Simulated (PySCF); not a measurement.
Gas-phase reaction: Al(CH3)3 + 3 CH3COOH = Al(OH)3 + C6H6 + 3 CH3OH

Energies from PySCF, thermal terms from the rigid-rotor harmonic-oscillator model, ideal gas at 1 bar. † marks an energy on the PBE0/def2-TZVP geometry and frequencies; other levels use their own. MP2 freezes the core. 6-31G* has spherical d functions here. All species are closed-shell singlets. B3LYP is the form with VWN-RPA correlation. Methyl groups turn as free rotors in Al(CH3)3. Al(OH)3: computed as isolated molecules; such fragments, hydroxides, amides, oligomers or adducts are transient or little studied in the gas. MP2 isn't extrapolated to the basis-set limit; its ΔH°(298 K) is -72.0 kJ in def2-SVP and -173.3 kJ in def2-TZVPP. The harmonic model lacks anharmonicity and excited electronic states, which grow with temperature; levels with a mode under 35 cm⁻¹ are left out. Internal rotation in CH3COOH, CH3OH is treated as a harmonic vibration of one conformer, which makes the entropy rough.

```json
[
 {"level": "B3LYP/6-31G*", "ΔE electronic, kJ": "-26", "ΔH°(298 K), kJ": "-17", "ΔS°(298 K), J/K": "75", "ΔG°(2500 K), kJ": "-191"},
 {"level": "M06-2X/def2-TZVP†", "ΔE electronic, kJ": "-145", "ΔH°(298 K), kJ": "-132", "ΔS°(298 K), J/K": "75", "ΔG°(2500 K), kJ": "-303"},
 {"level": "MP2/def2-SVP†", "ΔE electronic, kJ": "-86", "ΔH°(298 K), kJ": "-72", "ΔS°(298 K), J/K": "75", "ΔG°(2500 K), kJ": "-243"},
 {"level": "PBE/def2-TZVP†", "ΔE electronic, kJ": "-76", "ΔH°(298 K), kJ": "-62", "ΔS°(298 K), J/K": "75", "ΔG°(2500 K), kJ": "-234"},
 {"level": "PBE0/def2-SVP†", "ΔE electronic, kJ": "-25", "ΔH°(298 K), kJ": "-11", "ΔS°(298 K), J/K": "75", "ΔG°(2500 K), kJ": "-183"},
 {"level": "ωB97M-V/def2-TZVP†", "ΔE electronic, kJ": "-108", "ΔH°(298 K), kJ": "-95", "ΔS°(298 K), J/K": "75", "ΔG°(2500 K), kJ": "-266"},
 {"level": "ωB97X-V/def2-TZVP†", "ΔE electronic, kJ": "-93", "ΔH°(298 K), kJ": "-79", "ΔS°(298 K), J/K": "75", "ΔG°(2500 K), kJ": "-250"}
]
```
ΔH° is lowest at M06-2X/def2-TZVP† and highest at PBE0/def2-SVP†. No reference value is set beside these.
